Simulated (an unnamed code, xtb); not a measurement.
**Isomers of C2H3FS in order of energy**

6 gas-phase structures of C2H3FS, found in a search over its isomers (lower ones may exist). Each was relaxed with GFN2-xTB; where two conformers were screened, the lower at r2SCAN-D4/def2-SVP is listed:

A. `F/C=C\S`, a singlet
B. `CC(F)=S`, a singlet
C. `F/C=C/S`, a singlet
D. `C=C(F)S`, a singlet
E. `C=CSF`, a singlet
F. `F[C@@H]1CS1`, a singlet

Estimate their order in r2SCAN-D4/def2-SVP energy at these geometries, lowest first.

Calculated order at r2SCAN-D4/def2-SVP: B (0.000), F (0.506), A (0.547), D (0.570), C (0.689), E (1.409) eV. Less than 1 kcal/mol parts F and A; A and D, so the order within those pairs means little.

Energies above the lowest of each column, in eV; the last columns are at PBE0-D3(BJ)/def2-SVP geometries and were run for some of them only (a dash: not run or not comparable):

| structure | GFN2-xTB | HF/STO-3G | r2SCAN-D4/def2-SVP | PBE0-D3(BJ)/def2-SVP | CCSD(T)/def2-TZVP |
| --- | --- | --- | --- | --- | --- |
| B | 0.000 | 0.000 | 0.000 | 0.000 | 0.000 |
| F | 0.113 | 0.020 | 0.506 | 0.435 | 0.498 |
| A | 0.317 | 0.388 | 0.547 | 0.536 | 0.545 |
| D | 0.335 | 0.327 | 0.570 | 0.549 | – |
| C | 0.306 | 0.447 | 0.689 | 0.658 | – |
| E | 0.603 | 1.179 | 1.409 | – | – |

Every level run on B puts it lowest or level with the lowest. Some further structures that were screened fall inside this span and aren't listed. Flexible structures stand in one conformer each, not always the lowest. Frequencies (PBE0-D3(BJ)/def2-SVP) were run for A, B, F alone.

Over these structures GFN2-xTB departs from r2SCAN-D4/def2-SVP by 0.186 eV on average once a common shift is removed. The r2SCAN-D4/def2-SVP energy: about 0.91 s on a shared host (unnamed code).

Hardware for the timed runs behind this: one thread of Intel Xeon 6975P-C (Granite Rapids). The machines were shared with other jobs. The unnamed code was a development build.
